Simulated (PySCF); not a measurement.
## How good is the calculation?

Geometry (Å), atoms numbered from 1 in this order:
```xyz
12

C     1.900    0.146    0.157
C     0.420    0.065    0.027
C    -0.445   -0.981    0.154
C    -1.742   -0.457   -0.081
C    -1.567    0.865   -0.334
O    -0.263    1.191   -0.272
H     2.175    0.847    0.944
H     2.344    0.497   -0.774
H     2.301   -0.834    0.396
H    -0.195   -1.996    0.385
H    -2.668   -0.995   -0.062
H    -2.258    1.651   -0.564
```

Published estimates (parent shift plus substituent increments) and measurements: δ ¹H H12 7.25; H11 6.23; H10 5.93 ppm (estimated from measurements, as parent shift plus tabulated substituent increment; solution, not stated per compound (mostly CDCl3 or CCl4); Pretsch, Buehlmann, Badertscher, Structure Determination of Organic Compounds, 4th ed. (2009)).

PySCF 2.14 calculation with coordinates at the GFN2-xTB level and σ from GIAO-PBE0/pcSseg-1; gas phase, fast rotation and ring inversion assumed for equivalent nuclei, one computed conformer, relativity neglected.

**Question.** How close does the calculation come?

**Answer.** 
Reference values: estimated from measurements, as parent shift plus tabulated substituent increment (solution, not stated per compound (mostly CDCl3 or CCl4); Pretsch, Buehlmann, Badertscher, Structure Determination of Organic Compounds, 4th ed. (2009)).
| atoms | quantity | reference | computed | computed, scaled |
| --- | --- | --- | --- | --- |
| H12 | δ ¹H | 7.25 | 7.43 | 7.10 |
| H11 | δ ¹H | 6.23 | 6.52 | 6.24 |
| H10 | δ ¹H | 5.93 | 6.28 | 6.02 |

Computed shifts are σ(ref) − σ with the named reference compound (TMS for H and C) calculated as an isolated molecule at the same level. The measured values may be among those fitted. Expected solution values come from regression of measured δ (H and C: mostly CDCl3, vs TMS) on computed σ: ¹H (scatter 0.17 ppm rms, 0.18 ppm with the 4 outliers that the fit left out). Occasional misses reach two or three times the rms, and more in compound classes unlike the fitted ones.

**Question.** How far are the unscaled ¹H shifts from the references?

**Answer.** Mean signed difference +0.27 ppm, mean absolute 0.27 ppm over 3 comparisons; the largest is +0.35 ppm at H10 (hydrogen on an aromatic CH).

Timing: the PBE0/pcSseg-1 NMR shielding run behind this (12 atoms in its input) took 11 s of wall time on one thread (processor not recorded).
